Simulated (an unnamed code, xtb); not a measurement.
One start relaxed at several levels (xtb for GFN2-xTB, else the unnamed code in def2-TZVP; the unnamed code runs restricted): C6H6 (intended: SMILES C1=CC2C1C=C2), force-field geometry of the drawing.

```xyz
12

C      0.3324    -1.0855     0.9429
C     -0.9800    -0.6331     0.9037
C     -0.7187    -0.0373    -0.4483
C      0.5660    -0.4800    -0.4099
C      1.0687     0.9336    -0.4053
C     -0.2437     1.3859    -0.4445
H      0.9380    -1.6308     1.6586
H     -1.8300    -0.6767     1.5758
H     -1.3289    -0.3900    -1.3098
H      0.8746    -1.1495    -1.2440
H      2.0449     1.4046    -0.3683
H     -0.7232     2.3588    -0.4510
```
Charge 0, spin multiplicity 1.

Bonds are judged by distance (1.2 times the sum of covalent radii, 1.32 for bridging hydrogen, 1.5 where pieces are held stiffly; atoms across a flat four-ring of two O, N, S or halogen bridges, and doubly bridged s-block atoms, are not joined).

```tsv
level	first stationary point	lowering from it (kcal/mol)	final structure	point group	C–C bonds (Å)	C–H bonds (Å)	lowest mode (cm⁻¹)	rough cost (core-s, shared machine)
GFN2-xTB	minimum	0.0	same bonds	C2v	1.329 to 1.557	1.074 to 1.084	332	-
PBE0-D3(BJ)	minimum	0.0	same bonds	C2v	1.333 to 1.562	1.083 to 1.090	340	300
```

GFN2-xTB: Another start of this set ends 62.7 kcal/mol lower at this level (c1ccccc1; D6h).
PBE0-D3(BJ): Another start of this set ends 79.9 kcal/mol lower at this level (c1ccccc1; D6h).
